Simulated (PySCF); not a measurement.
# CCSDTQ/STO-3G run of BF (SMILES [B]F)

What is the energy change on altering one bond length of BF at CCSDTQ/STO-3G? The job is set up through a Python script.

Program for the calculation: PySCF 2.14.0.

23 further runs of the same task are left out: 9 that didn't finish, 14 set aside as unsound or not needed.

**1. Starting point**

BF: 2 atoms, total charge 0, spin state singlet. As SMILES, `[B]F`. The shape is that of a GFN2-xTB optimisation.

Bond lengths: B1–F2 1.244 Å.

**2. The energy at CCSDTQ/STO-3G**

The input, calc.py:

```python
from pyscf import gto, scf, cc

system = gto.Mole()
system.atom = '''
B      0.000000     0.000000     0.000000
F      0.000000     0.000000     2.351556
'''
system.unit = 'bohr'
system.max_memory = 1860
system.verbose = 4
system.basis = 'sto-3g'
system.spin = 0
system.build()

mf = scf.RHF(system)
mf.conv_tol = 1e-10
mf.kernel()
if not mf.converged:
    mf = mf.newton().run(mf.mo_coeff, mf.mo_occ)

mycc = cc.CCSDTQ(mf, frozen=2)
mycc.kernel()
e_final = mycc.e_tot
print('E = %.10f Eh' % e_final)
```

Command:

```sh
$ OMP_NUM_THREADS=1 python calc.py
```

Standard output:

```text
PySCF version 2.14.0

[INPUT] num. atoms = 2
[INPUT] num. electrons = 14
[INPUT] charge = 0
[INPUT] spin (= nelec alpha-beta = 2S) = 0
[INPUT] symmetry False subgroup None
[INPUT] Mole.unit = bohr
[INPUT] Symbol           X                Y                Z      unit          X                Y                Z       unit  Magmom
[INPUT]  1 B      0.000000000000   0.000000000000   0.000000000000 AA    0.000000000000   0.000000000000   0.000000000000 Bohr   0.0
[INPUT]  2 F      0.000000000000   0.000000000000   1.244389845402 AA    0.000000000000   0.000000000000   2.351556000000 Bohr   0.0

nuclear repulsion = 19.1362655195113
number of shells = 6
number of NR pGTOs = 30
number of NR cGTOs = 10
basis = sto-3g
ecp = {}

******** <class 'pyscf.scf.hf.RHF'> ********
method = RHF
initial guess = minao
damping factor = 0
level_shift factor = 0
DIIS = <class 'pyscf.scf.diis.CDIIS'>
diis_start_cycle = 1
diis_space = 8
diis_damp = 0
SCF conv_tol = 1e-10
SCF conv_tol_grad = None
SCF max_cycles = 50
direct_scf = True
direct_scf_tol = 1e-13
Set gradient conv threshold to 1e-05
Initial guess from minao.
init E= -122.385948032624
  HOMO = -0.218260374321795  LUMO = 0.219282708835242  gap/eV = 11.90615
cycle= 1 E= -122.318655103804  delta_E= 0.0673  |g|= 0.308  |ddm|= 1.51
  HOMO = -0.310627125952104  LUMO = 0.314526841007109  gap/eV = 17.01131
cycle= 2 E= -122.351664478872  delta_E= -0.033  |g|= 0.127  |ddm|= 0.599
  HOMO = -0.279160953136689  LUMO = 0.33202287056962  gap/eV = 16.63116
cycle= 3 E= -122.356528911175  delta_E= -0.00486  |g|= 0.0128  |ddm|= 0.133
  HOMO = -0.278343902638794  LUMO = 0.33337772866298  gap/eV = 16.64579
cycle= 4 E= -122.356628318004  delta_E= -9.94e-05  |g|= 0.00204  |ddm|= 0.0376
  HOMO = -0.278236442162452  LUMO = 0.333038492192775  gap/eV = 16.63364
cycle= 5 E= -122.356631211386  delta_E= -2.89e-06  |g|= 0.000436  |ddm|= 0.00581
  HOMO = -0.278303744776249  LUMO = 0.333118598445059  gap/eV = 16.63765
cycle= 6 E= -122.356631290446  delta_E= -7.91e-08  |g|= 5.71e-05  |ddm|= 0.000747
  HOMO = -0.278298402725062  LUMO = 0.333114641679966  gap/eV = 16.63740
cycle= 7 E= -122.356631292457  delta_E= -2.01e-09  |g|= 2.38e-06  |ddm|= 0.000149
  HOMO = -0.278298381210035  LUMO = 0.333115254845771  gap/eV = 16.63741
cycle= 8 E= -122.356631292459  delta_E= -1.79e-12  |g|= 5.33e-08  |ddm|= 4.57e-06
  HOMO = -0.278298380140644  LUMO = 0.333115275354339  gap/eV = 16.63741
Extra cycle  E= -122.356631292459  delta_E= 2.84e-14  |g|= 2.64e-08  |ddm|= 8.48e-08
converged SCF energy = -122.356631292459

******** <class 'pyscf.cc.rccsdtq.RCCSDTQ'> ********
RCCSDTQ nocc = 5, nmo = 8
Allocating only the i<=j<=k<=l part of the T4 amplitude in memory
frozen orbitals 2
max_cycle = 50
conv_tol = 1e-07
conv_tol_normt = 1e-06
diis with the T4 amplitude
diis_space = 6
diis_start_cycle = 0
diis_start_energy_diff = 1e+09
einsum_backend: numpy
_make_eris_incore_RCCSDTQ
blksize  4

WARN: A large `blksize` is being used, which may cause large memory consumption
      for storing contraction intermediates. If memory is sufficient, consider using
      `pyscf.cc.rccsdtq_highm.RCCSDTQ` instead.

Approximate memory usage estimate
    T4 memory                44.3 KB
    R4 memory                44.3 KB
    Symmetrized T4 memory    44.3 KB
    ERIs memory              32.0 KB
    T1-ERIs memory           32.0 KB
    Intermediates memory     31.6 KB
    Block workspace           324 KB
    T4 einsum buffer          324 KB
Total estimated memory        877 KB
Init t2, MP2 energy = -122.418297231291  E_corr(MP2) -0.061665938832
Init E_corr(RCCSDTQ) = -0.0616659388322394
cycle =  1  E_corr(RCCSDTQ) = -0.065647182732  dE = -3.981243899534e-03  norm(d tamps) = 8.65068692e-02
cycle =  2  E_corr(RCCSDTQ) = -0.081137155986  dE = -1.548997325376e-02  norm(d tamps) = 4.94896342e-02
cycle =  3  E_corr(RCCSDTQ) = -0.078905585042  dE =  2.231570943758e-03  norm(d tamps) = 3.81746243e-02
cycle =  4  E_corr(RCCSDTQ) = -0.084272746196  dE = -5.367161154234e-03  norm(d tamps) = 1.33958506e-02
cycle =  5  E_corr(RCCSDTQ) = -0.084312158552  dE = -3.941235617368e-05  norm(d tamps) = 3.29451715e-03
cycle =  6  E_corr(RCCSDTQ) = -0.084285656896  dE =  2.650165616240e-05  norm(d tamps) = 1.02508113e-03
cycle =  7  E_corr(RCCSDTQ) = -0.084320216300  dE = -3.455940366007e-05  norm(d tamps) = 2.77012053e-04
cycle =  8  E_corr(RCCSDTQ) = -0.084306242690  dE =  1.397360964520e-05  norm(d tamps) = 1.45349281e-04
cycle =  9  E_corr(RCCSDTQ) = -0.084306689870  dE = -4.471803830564e-07  norm(d tamps) = 5.28907866e-05
cycle = 10  E_corr(RCCSDTQ) = -0.084307537191  dE = -8.473201297127e-07  norm(d tamps) = 1.34258942e-05
cycle = 11  E_corr(RCCSDTQ) = -0.084306693480  dE =  8.437107605896e-07  norm(d tamps) = 7.04069078e-06
cycle = 12  E_corr(RCCSDTQ) = -0.084306739588  dE = -4.610835720176e-08  norm(d tamps) = 2.07318443e-06
cycle = 13  E_corr(RCCSDTQ) = -0.084306825566  dE = -8.597803724530e-08  norm(d tamps) = 6.53315645e-07
RCCSDTQ converged
E(RCCSDTQ) = -122.4409381180254   E_corr = -0.0843068255661808
E_corr(same-spin) = -0.0159970942313761
E_corr(oppo-spin) = -0.0683097313348047
E = -122.4409381180 Eh
```

It took 1.3 s on 1 thread of Arm Neoverse V2, shared host; peak memory 0.1 GiB.

**3. The distorted shape, same level**

The input, calc.py:

```python
from pyscf import gto, cc

molecule = gto.M(
    atom=[
    ('B', (0.000000, 0.000000, -0.995510)),
    ('F', (0.000000, 0.000000, 1.244390)),
],
    charge=0,
    verbose=4,
    basis='sto-3g',
    max_memory=1860,
)

myscf = molecule.RHF()
myscf.conv_tol = 1e-10
myscf.kernel()
if not myscf.converged:
    myscf = myscf.newton().run(myscf.mo_coeff, myscf.mo_occ)

mycc = cc.CCSDTQ(myscf, frozen=2)
mycc.kernel()
e_final = mycc.e_tot
print('Final energy', e_final)
```

Command:

```sh
$ OMP_NUM_THREADS=1 python calc.py
```

Standard output:

```text
PySCF version 2.14.0

[INPUT] num. atoms = 2
[INPUT] num. electrons = 14
[INPUT] charge = 0
[INPUT] spin (= nelec alpha-beta = 2S) = 0
[INPUT] symmetry False subgroup None
[INPUT] Mole.unit = angstrom
[INPUT] Symbol           X                Y                Z      unit          X                Y                Z       unit  Magmom
[INPUT]  1 B      0.000000000000   0.000000000000  -0.995510000000 AA    0.000000000000   0.000000000000  -1.881241254266 Bohr   0.0
[INPUT]  2 F      0.000000000000   0.000000000000   1.244390000000 AA    0.000000000000   0.000000000000   2.351556292148 Bohr   0.0

nuclear repulsion = 10.6312667937854
number of shells = 6
number of NR pGTOs = 30
number of NR cGTOs = 10
basis = sto-3g
ecp = {}

******** <class 'pyscf.scf.hf.RHF'> ********
method = RHF
initial guess = minao
damping factor = 0
level_shift factor = 0
DIIS = <class 'pyscf.scf.diis.CDIIS'>
diis_start_cycle = 1
diis_space = 8
diis_damp = 0
SCF conv_tol = 1e-10
SCF conv_tol_grad = None
SCF max_cycles = 50
direct_scf = True
direct_scf_tol = 1e-13
Set gradient conv threshold to 1e-05
Initial guess from minao.
init E= -121.510783001956
  HOMO = -0.386229281046923  LUMO = 0.167219428525572  gap/eV = 15.06011
cycle= 1 E= -121.855131545548  delta_E= -0.344  |g|= 0.295  |ddm|= 0.975
  HOMO = 0.0286852799749176  LUMO = 0.111216664536654  gap/eV = 2.24579
cycle= 2 E= -115.165067622331  delta_E= 6.69  |g|= 4.66  |ddm|= 4.12
[... 22 lines left out ...]
converged SCF energy = -122.055183375302
[... 16 lines left out ...]
WARN: A large `blksize` is being used, which may cause large memory consumption
[... 13 lines left out ...]
Init t2, MP2 energy = -122.146733645154  E_corr(MP2) -0.091550269852
[... 41 lines left out ...]
RCCSDTQ converged
[... 3 lines left out ...]
Final energy -122.22048148428064
```

It took 3.3 s on 1 thread of Arm Neoverse V2, shared host; peak memory 0.12 GiB.

**4. Summary of results**

Level: CCSDTQ/STO-3G, 2 core orbitals frozen.

| quantity | value |
| --- | --- |
| first shape: total energy | -122.44094 Eh |
| first shape: dipole moment (Hartree–Fock density) | 1.17 D |
| first shape: HOMO energy (Hartree–Fock orbitals) | -7.57 eV |
| first shape: LUMO energy (Hartree–Fock orbitals) | 9.06 eV |
| first shape: HOMO–LUMO gap (Hartree–Fock orbitals) | 16.64 eV |
| first shape: correlation energy (2 core orbitals frozen) | -84.3 mEh |
| first shape: T1 diagnostic | 0.020 |
| distorted shape: total energy | -122.22048 Eh |
| distorted shape: dipole moment (Hartree–Fock density) | 2.45 D |
| distorted shape: HOMO energy (Hartree–Fock orbitals) | -5.53 eV |
| distorted shape: LUMO energy (Hartree–Fock orbitals) | 5.79 eV |
| distorted shape: HOMO–LUMO gap (Hartree–Fock orbitals) | 11.32 eV |
| distorted shape: correlation energy (2 core orbitals frozen) | -165.3 mEh |
| distorted shape: T1 diagnostic | 0.080 |
| energy change with the B1–F2 bond stretched from 1.244 to 2.240 Å | 5.999 eV |

**Reading.** With the B1–F2 bond stretched from 1.244 to 2.240 Å the energy rises by 6.00 eV (138 kcal/mol). The first shape isn't relaxed at this level, so the change isn't measured from a minimum. The minimal basis adds a large error of its own.
